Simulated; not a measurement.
**HB–CH, quartet: stretch scan**

Starting geometry (PBE0/def2-TZVP stationary point for this spin, not checked as a minimum):

```xyz
4

B     0.0000   -0.1048    0.8024
C     0.0000   -0.0446   -0.7232
H     0.0000    0.8949    1.4725
H     0.0000    0.7607   -1.4612
```

From there H3 moves along the line of the two atoms named below, all else staying in place; atoms are numbered as listed. Energies are in kcal/mol, counted from the starting geometry at the same level.

Basis cc-pVDZ. Only valence electrons are correlated (noble-gas cores frozen). Prefix R: restricted or restricted open-shell reference; prefix U: unrestricted. Active spaces: valence = (9e, 10o) chosen from the atoms' valence shells.

Unrestricted rows (U) aren't spin-pure: their determinants' ⟨S²⟩ exceeds S(S+1) by up to 0.40, so they mix in states of higher spin. Coupled cluster chose its determinant by trial CCSD, here up to 0.38 eV above the lowest Hartree–Fock solution of its kind. Runs in a small pair space aren't shown, since their orbitals change along the scan.

Full CI isn't at hand for all of this; UCCSDT(Q) serves as the reference, and is uncertain by about the last step of the cluster series. The frozen core follows each run's orbitals, which can shift R against U totals by a few meV.

```tsv
distance B1-H3 (Å)	UCCSDT(Q)	error UCCSD	error RCCSD(T)	error UCCSD(T)	error UCCSDT	error MRCISD (valence space)	error MRCISD+Q (valence space)
0.951	30.2	-0.2	-0.1	-0.1	0.0	-0.1	-0.1
1.104	4.2	-0.1	0.0	0.0	0.0	0.0	0.0
1.204	0.0	0.0	0.0	0.0	0.0	0.0	0.0
1.329	2.4	0.2	0.1	0.1	0.0	0.0	0.0
1.461	9.8	0.4	0.1	0.1	0.0	0.0	0.1
1.635	22.2	0.9	0.3	0.3	0.0	0.0	0.1
1.897	39.9	1.7	0.8	0.6	0.1	-0.1	0.1
2.230	53.1	2.8	0.7	1.2	0.2	-0.2	0.1
2.710	57.3	3.9	0.8	1.8	0.4	0.0	0.5
3.278	57.4	4.3	0.9	2.0	0.4	-0.1	0.5
4.097	57.4	4.4	1.0	2.0	0.4	-0.2	0.5
```

Errors are those of relative energies. In total energy the starting point itself misses UCCSDT(Q) by: UCCSD 3.2, RCCSD(T) 0.7, UCCSD(T) 0.7, UCCSDT 0.1, MRCISD (valence space) 3.8, MRCISD+Q (valence space) 0.4 kcal/mol.

Spread of the error over the points with a reference, to 4.097 Å (largest less smallest): MRCISD (valence space) 0.2, UCCSDT 0.4, MRCISD+Q (valence space) 0.6, RCCSD(T) 1.0, UCCSD(T) 2.1, UCCSD 4.6 kcal/mol.

Going outwards, the relative energy of UCCSD first misses by more than 1.0 kcal/mol at 1.897 Å.

Going outwards, the relative energy of UCCSD(T) first misses by more than 1.0 kcal/mol at 2.230 Å.

MRCISD+Q (valence space) stays parallel to the reference within 0.6 kcal/mol over the points shown.

Cost: 230 timed runs behind this (inputs of 4 atoms) needed 0.12 to 20 s of wall time each (median 1.4 s), on one thread of Arm Neoverse V2. Of these: PBE/cc-pVDZ (11 runs), 0.54 to 1.6 s each; PBE0/cc-pVDZ (11 runs), 0.51 to 0.84 s each; CCSD(T)/cc-pVDZ (22 runs), 0.75 to 6 s each; CCSDT(Q)/cc-pVDZ (22 runs), 9 to 20 s each. Launch command: `dft run in.yaml --threads 1 --pin off --events-out ev --progress --plain --max-ram 2393MiB`. Each time covers all that its run computed. The hosts were shared, so the times are rough. The program was a development build.
